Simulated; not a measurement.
Born–Oppenheimer molecular dynamics of AlH4 (5 atoms, charge 0, multiplicity 2). It starts at the highest image of a converged band, a first-order saddle point between two minima.

The calculation used UKS PBE0-D4/def2-TZVP.

```
ensemble                      : NVE (velocity Verlet)
time step                     : 0.5 fs
steps asked                   : 200
starting velocities drawn for : 100 K
seed                          : 2959
```

First frame:

```xyz
5
Properties=species:S:1:pos:R:3
Al -0.001 0.000 -0.045
H -0.003 0.000 1.574
H 1.379 0.000 -0.828
H -1.378 0.000 -0.832
H 0.003 0.000 3.150
```

Problem. What does the run give?

Solution. All steps were run.

```json
{
  "steps done": "200",
  "time covered": "100 fs",
  "mean temperature over the second half": "1429 K",
  "spread of the potential energy over the second half": "58.4 meV per atom",
  "mean potential energy of the second half above the start": "-104.2 meV per atom"
}
```

The conserved energy wandered by up to 6.2 meV per atom (net -6.2 meV per atom), which is poor conservation. The kinetic energy rose, since the run started high on the potential surface and went downhill. It ends in pieces (AlH2 + H2), so much of that is their flight and rotation, not heat. A run of 0.1 ps of so small a system gives no equilibrium averages.

Problem. What happens to the structure?

Solution. Between its relaxed ends the band would form H2–H5 and break Al1–H2. These pairs go: H2–H5 1.58 → 0.67 Å, Al1–H2 1.62 → 5.04 Å. In the last frame they stand as after the step (other bonds may differ from the relaxed reactants and products). These pairs come and go: their bonding changes 22 times, last at 97 of 100 fs, so the outcome isn't settled. It ends as AlH2 + H2. Pairs count as bonded within 1.25 times the sum of covalent radii (0.12 Å more for H–H). This is one draw of velocities; another would differ in detail.

Problem. How do temperature and energy run in time?

Solution. 
```tsv
time (fs)	T (K)	potential energy less start (eV)	conserved less start (meV/atom)
0	100	0.000	0.00
8	112	-0.005	0.02
16	1084	-0.391	-1.85
24	277	-0.069	0.05
32	957	-0.339	-1.41
40	1939	-0.739	-5.22
48	2337	-0.882	-2.81
56	2063	-0.768	-1.35
64	1795	-0.660	-0.62
72	1554	-0.565	-0.19
80	1349	-0.484	0.09
88	1161	-0.410	0.30
96	982	-0.340	0.45
```

Time of the run: 2.2 min on 2 threads of Arm Neoverse V2, with other jobs on the host, peak memory 0.11 GiB.
